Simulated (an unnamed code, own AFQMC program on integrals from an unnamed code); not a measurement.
## TaCH$_{3}$SF, doublet in def2-SVP, levels against AFQMC with the constraint released

```xyz
7

C    -1.0447   -0.0299    0.6076
Ta    0.6589    0.1760   -0.6470
F     0.7390   -0.6130   -2.3561
S     1.5004    2.1455   -0.3965
H    -1.7163   -0.8484    0.2934
H    -0.5665   -0.3325    1.5692
H    -1.6398    0.8715    0.8163
```

Basis def2-SVP with its core potentials. Noble-gas cores (and the filled d shells of Ga–Kr and In–Xe) are frozen. The unnamed code and our own AFQMC program on the same integrals; the CISD trial comes from CCSD amplitudes, and released means the phaseless constraint is let go. ± is one standard error of the sampling. No spin–orbit coupling. The metal's outer-core s and p shells are frozen, which shifts wave-function levels against functionals.

Determinant: UHF, the one that the program's search chose, which needn't be the lowest solution. The geometry is a PBE0/def2-SVP stationary point of this or a neighbouring charge and spin state.

No full CI on the walks' own integrals is used here. The released AFQMC energy serves as the reference, which it does only where one determinant dominates, the energy is flat over the last release times and near the phaseless one (40 meV or 2 meV an electron, half that with transition metals). On small molecules, where full CI could be run and the noise was under 10 meV, such values lay within 10 meV of it in 19 cases of 20, a flattering rate, since the rule was set on those same cases; what remains of the bias isn't in the error bar.

Cautions: no spin-orbit coupling; outer-core shells of the metal frozen; the released value is read at 1.20 1/Eh with a noise of 20 meV, more than in the cases checked (meV from the phaseless value at times in 1/Eh: 4 ± 13 at 0.24, 8 ± 12 at 0.48, 5 ± 23 at 0.80, -24 ± 20 at 1.20); released reference can be 30 meV off for metals.

```
T1 diagnostic                               : 0.0276
weight of the determinant in the CISD state : 0.775
⟨S²⟩ of the determinant                     : 0.790
size of the correlated space                : 25 electrons in 82 orbitals
```

```json
{"level": "MP2", "correlation energy (eV)": "-16.0972"}
{"level": "CCSD", "correlation energy (eV)": "-16.6772"}
{"level": "CCSD(T)", "correlation energy (eV)": "-17.3505"}
```

Question: Estimate where phaseless AFQMC with a CISD trial lies against CCSD(T) on the same integrals.

Answer: 8.0 ± 1.3 kJ/mol below CCSD(T).

Reference: AFQMC with the constraint released, correlation energy -17.457 ± 0.020 eV.

```csv
level,E − E(reference) (kJ/mol),share of correlation (%)
CCSD(T),10.3 ± 2.0,99.39
ph-AFQMC/CISD,2.3 ± 2.3,99.86
```

Released energies are given only where the last usable release times agree within the noise; a slower fall can still hide under it.

Wall-clock times with 7 atoms in the input: CCSD(T)/def2-SVP in the unnamed code, 12 s on one NVIDIA H100 GPU, with one thread of AMD EPYC 7R13 (Zen 3). The times give a sense of scale. The hosts and some GPUs were shared, so the times are rough. The unnamed code was a development build.
